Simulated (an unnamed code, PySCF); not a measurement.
Noncovalent pair: NH3 (SMILES N) (first 4 atoms) with NH3 (SMILES N); geometry from B3LYP-D3(BJ)/def2-TZVP, rigid monomers moved along the line of their centres of mass till H2···N5 is 2.57 Å.
(charge 0, multiplicity 1):
| atom | x (Å) | y (Å) | z (Å) |
|---|---|---|---|
| N | -0.2029 | -0.0362 | 0.2507 |
| H | 0.0198 | 0.1317 | 1.2308 |
| H | 0.6132 | -0.4550 | -0.1813 |
| H | -0.3397 | 0.8660 | -0.1911 |
| N | -0.0756 | 0.0807 | 3.8015 |
| H | -0.8982 | -0.5095 | 3.7446 |
| H | 0.6240 | -0.4208 | 4.3365 |
| H | -0.3287 | 0.9078 | 4.3298 |

Monomers are frozen at their geometry in the pair; levels with a basis set take the counterpoise correction.

Cores are frozen in the correlated methods. CBS: X⁻³ extrapolation of the correlation energy, Hartree–Fock from the larger set.

Programs: unnamed code (Gaussian orbitals); PySCF for the dispersion terms. Values without a source in brackets are computed.

PBE/def2-TZVPPD gives -2.71 kcal/mol for the interaction energy.

**Question.** How do the other levels lie against it? Give each less PBE: PBE-D3(BJ)/def2-TZVPPD, r2SCAN/def2-TZVPPD, PBE0/def2-TZVPPD, wB97M-V/def2-TZVPPD, MP2/CBS(aug-cc-pVDZ, aug-cc-pVTZ), CCSD(T)/CBS(aug-cc-pVDZ, aug-cc-pVTZ).

**Answer.** PBE-D3(BJ)/def2-TZVPPD -0.41; r2SCAN/def2-TZVPPD 0.11; PBE0/def2-TZVPPD 0.09; wB97M-V/def2-TZVPPD -0.05; MP2/CBS(aug-cc-pVDZ, aug-cc-pVTZ) -0.08; CCSD(T)/CBS(aug-cc-pVDZ, aug-cc-pVTZ) -0.10 kcal/mol. 2 of 6 lie above PBE; the widest gap is to PBE-D3(BJ)/def2-TZVPPD.

The unnamed code is a first-principles code.
